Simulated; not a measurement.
# Errors in the atomisation enthalpy at 298 K

10 molecules with oxygen; the atomisation enthalpy at 298 K in kJ/mol, computed less measured. Shapes, held fixed at every level: PBE0-D4/def2-TZVP. Flexible molecules stand in one conformer, not always the lowest. Thermal terms are harmonic and unscaled (PBE0-D4/def2-TZVP); the spin-orbit lowering of the free atoms is taken from their spectra. Programs: an electronic-structure code. Measured values: Active Thermochemical Tables, CRC Handbook of Chemistry and Physics.

Levels: A = HF/def2-SVP; B = SPW92/def2-TZVPP; C = MP2/def2-SVP.

```
                   molecule  from tabulated heats      A     B     C
       CO (carbon monoxide)                  1077   -349  +164    +5
        CH2O2 (formic acid)                  2030   -694  +400   -53
  C2H3ClO (acetyl chloride)                  2700   -807  +480   -77
     C2H5O (ethoxy radical)                  2784   -722  +442  -127
      C3H8O (methoxyethane)                  4360  -1137  +639  -174
  C3H8O2 (dimethoxymethane)                  4742  -1344  +774  -186
    C4H8O (tetrahydrofuran)                  5045  -1323  +776  -170
   C4H8O (isobutyraldehyde)                  5076  -1317  +748  -156
C4H9NO (SMILES CC(C)C(N)=O)                  5834  -1623  +923  -207
C4H9NO (SMILES CC(=O)N(C)C)                  5779  -1617  +936  -205
```

Problem. Sum up the errors.

Solution. 
| level | kind | mean error | mean absolute error | worst case |
| --- | --- | --- | --- | --- |
| HF/def2-SVP | Hartree–Fock | -1093.3 | 1093.3 | C4H9NO (isobutyramide) |
| SPW92/def2-TZVPP | LDA | +628.2 | 628.2 | C4H9NO (dimethylacetamide) |
| MP2/def2-SVP | perturbation theory | -135.0 | 136.0 | C4H9NO (isobutyramide) |

On this set MP2/def2-SVP has the smallest mean absolute error and HF/def2-SVP the largest. HF/def2-SVP is too low in 10 of 10; SPW92/def2-TZVPP is too high in 10 of 10; MP2/def2-SVP is too low in 9 of 10. Heats of the atoms come from ATcT where it has them. The levels differ in basis as well as in method. For HF/def2-SVP and SPW92/def2-TZVPP and MP2/def2-SVP the error tends to grow with the atomisation enthalpy. Hartree–Fock lacks correlation and underbinds. Correlated wave functions converge slowly with the basis. Open shells run unrestricted. The set is small.

Time and hardware: 30 timed runs behind this (inputs of 2 to 15 atoms) took 0.15 s to 5.4 min of wall time each (median 5.1 s), on 2 to 4 threads of various AMD EPYC, Arm Neoverse and Intel Xeon processors (where recorded), plus one NVIDIA H100 GPU for 6 of the runs. Launch command of the longest: `dft run in.yaml --threads 2 --pin off --events-out ev --progress --plain --max-ram 32768MiB --backend cuda --devices 0, --max-vram 18GiB`. Some hosts and some GPUs were shared, and the program was a development build.
